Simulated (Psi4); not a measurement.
# H3O+ (SMILES [OH3+]) at BHLYP/aug-cc-pVTZ

Aim: the vertical singlet–triplet gap of H3O+ at BHLYP/aug-cc-pVTZ, from 2 runs. 

The calculation is run with Psi4 1.11.

## Step 1: The molecule

H3O+: 4 atoms, total charge +1, spin state singlet. As SMILES, `[OH3+]`. The coordinates come from a PBE0-D4/def2-TZVP relaxation.

Bond lengths: O1–H2 0.978 Å, O1–H3 0.978 Å, O1–H4 0.978 Å. Angles: H2–O1–H3 113.0°, H2–O1–H4 113.0°, H3–O1–H4 113.0°.

## Step 2: Energy and gradient at BHLYP/aug-cc-pVTZ

h3o.dat reads:

```
memory 2200 mb

molecule mol {
  1 1
  O      0.181970    -0.056700    -0.052760
  H      0.219060     0.918440     0.015140
  H     -0.408890    -0.368290    -0.767380
  H      0.007860    -0.493450     0.805020
  symmetry c1
}

set basis aug-cc-pVTZ
set reference rks
set puream true
set e_convergence 1e-09
set d_convergence 1e-08
set scf_type pk
set dft_radial_points 99
set dft_spherical_points 590

e, wfn = gradient('bhhlyp', return_wfn=True)
oeprop(wfn, 'WIBERG_LOWDIN_INDICES', 'DIPOLE', 'MULLIKEN_CHARGES', title='BHHLYP')
```

On the command line:

```
$ psi4 -i h3o.dat -o h3o.out -n 1
```

h3o.out, cut to the lines that bear on the results:

```text
[...]
  Running in c1 symmetry.
[...]
  Nuclear repulsion =   13.956307360664804
[...]
  Multiplicity = 1
[...]
  Nalpha       = 5
  Nbeta        = 5
[...]
    Number of basis functions: 115
[...]
   @RKS iter   1:   -76.63851123476900    9.38022e-02   3.68458e-03 DIIS/ADIIS
[...]
   @RKS iter   8:   -76.69687356747248   -9.02389e-12   3.69698e-09 DIIS
[...]
    Orbital Energies [Eh]
    ---------------------
    Doubly Occupied:
       1A    -20.121102     2A     -1.592968     3A     -1.023733
       4A     -1.023703     5A     -0.832801
[...]
  @RKS Final Energy:   -76.69687356747248
   => Energetics <=
    Nuclear Repulsion Energy =             13.9563073606648036
    One-Electron Energy =                -128.6153038023885813
    Two-Electron Energy =                  42.8346082981053797
    DFT Exchange-Correlation Energy =      -4.8724854238540916
    Empirical Dispersion Energy =           0.0000000000000000
    VV10 Nonlocal Energy =                  0.0000000000000000
    Total Energy =                        -76.6968735674724797
[...]
  -Total Gradient:
     Atom            X                  Y                   Z
    ------   -----------------  -----------------  -----------------
       1        0.006029855958    -0.001866704068    -0.001750879410
       2        0.000252706689     0.007881585137     0.000574363873
       3       -0.004821160943    -0.002513323224    -0.005740390246
       4       -0.001461561163    -0.003501458360     0.006916943654
[...]
 Multipole Moments:
 ------------------------------------------------------------------------------------
     Multipole            Electronic (a.u.)      Nuclear  (a.u.)        Total (a.u.)
 ------------------------------------------------------------------------------------
 L = 1.  Multiply by 2.5417464519 to convert [e a0] to [Debye]
 Dipole X            :          0.0145246           -0.5737000           -0.5591753
 Dipole Y            :         -0.0044995            0.1787591            0.1742595
 Dipole Z            :         -0.0042348            0.1663531            0.1621183
 Magnitude           :                                                    0.6077218
[...]
  Mulliken Charges: (a.u.)
   Center  Symbol    Alpha    Beta     Spin     Total
       1     O     3.94821  3.94821  0.00000  0.10359
       2     H     0.35059  0.35059  0.00000  0.29881
       3     H     0.35059  0.35059  0.00000  0.29881
       4     H     0.35060  0.35060  0.00000  0.29879
   Total alpha =  5.00000, Total beta =  5.00000, Total charge =  1.00000
  Wiberg Bond Indices using Orthogonal Lowdin Orbitals:
[...]
```

Run time: 25 s. Hardware: 1 thread of AMD EPYC 7R43 (Zen 3), shared host; peak memory 0.75 GiB.

## Step 3: The triplet, same level

calc.py reads:

```python
import psi4

psi4.set_memory(2200000000)
psi4.set_num_threads(1)
psi4.core.set_output_file('psi4.out', False)

m = psi4.geometry("""
1 3
O      0.34387346    -0.10714747    -0.09970195
H      0.41396340     1.73560006     0.02861045
H     -0.77269012    -0.69596723    -1.45013803
H      0.01485325    -0.93248536     1.52126732
units bohr
symmetry c1
no_reorient
no_com
""")

psi4.set_options({
    'reference': 'uks',
    'puream': True,
    'e_convergence': 1e-09,
    'd_convergence': 1e-08,
    'scf_type': 'pk',
    'dft_radial_points': 99,
    'dft_spherical_points': 590,
    'maxiter': 100,
})

energy_value = psi4.gradient("bhhlyp/aug-cc-pVTZ", molecule=m)
print('gradient / Eh bohr^-1')
print(energy_value.np.round(6))
```

On the command line:

```
$ python calc.py
```

psi4.out, cut to the lines that bear on the results:

```text
[...]
  Running in c1 symmetry.
[...]
  Nuclear repulsion =   13.956307389084099
[...]
  Multiplicity = 3
[...]
  Nalpha       = 6
  Nbeta        = 4
[...]
    Number of basis functions: 115
[...]
   @UKS iter   1:   -76.26523817818057    4.67075e-01   1.73007e-03 DIIS/ADIIS
[...]
   @UKS iter  10:   -76.29867463686952   -7.77334e-12   3.12352e-09 DIIS
[...]
   @S^2 Observed:                2.001979525E+00
[...]
  @UKS Final Energy:   -76.29867463686952
   => Energetics <=
    Nuclear Repulsion Energy =             13.9563073890840990
    One-Electron Energy =                -126.6190957250955762
    Two-Electron Energy =                  41.1633127455144887
    DFT Exchange-Correlation Energy =      -4.7991990463725314
    Empirical Dispersion Energy =           0.0000000000000000
    VV10 Nonlocal Energy =                  0.0000000000000000
    Total Energy =                        -76.2986746368695208
[...]
 Multipole Moments:
 ------------------------------------------------------------------------------------
     Multipole            Electronic (a.u.)      Nuclear  (a.u.)        Total (a.u.)
 ------------------------------------------------------------------------------------
 L = 1.  Multiply by 2.5417464519 to convert [e a0] to [Debye]
 Dipole X            :         -2.1944907            2.4071142            0.2126235
 Dipole Y            :          0.6837364           -0.7500323           -0.0662958
 Dipole Z            :          0.6363045           -0.6978759           -0.0615714
 Magnitude           :                                                    0.2310734
[...]
  -Total Gradient:
     Atom            X                  Y                   Z
    ------   -----------------  -----------------  -----------------
       1       -0.003406560910     0.001067384039     0.000983812056
       2       -0.033434233058    -0.111531334862    -0.000025543317
       3        0.044174163568     0.047498026997     0.096687034290
       4       -0.007333490133     0.062965992172    -0.097645273238
[...]
```

The script printed:

```text
gradient / Eh bohr^-1
[[-3.40700e-03  1.06700e-03  9.84000e-04]
 [-3.34340e-02 -1.11531e-01 -2.60000e-05]
 [ 4.41740e-02  4.74980e-02  9.66870e-02]
 [-7.33300e-03  6.29660e-02 -9.76450e-02]]
```

It took 35 s on 1 thread of AMD EPYC 7R43 (Zen 3), shared host; peak memory 0.76 GiB.

## Step 4: Outcome

At BHLYP/aug-cc-pVTZ:

| quantity | value |
| --- | --- |
| singlet: total energy | -76.69687 Eh |
| singlet: HOMO energy | -22.66 eV |
| singlet: LUMO energy | -6.61 eV |
| singlet: HOMO–LUMO gap | 16.05 eV |
| singlet: largest force on an atom | 0.407 eV/Å |
| triplet: total energy | -76.29867 Eh |
| triplet: HOMO energy (highest over α and β) | -11.93 eV |
| triplet: ⟨S²⟩ | 2.002 |
| triplet: largest force on an atom | 5.987 eV/Å |
| vertical energy of the triplet above the singlet | 10.836 eV |

What this shows: At this shape the triplet lies 10.84 eV (250 kcal/mol) above the singlet. The largest force (singlet) is 0.41 eV/Å: the shape isn't a stationary point for this species at this level. Mulliken charges (singlet) run from +0.10 on O1 to +0.30 on H2; in a basis this large or diffuse they mean little.
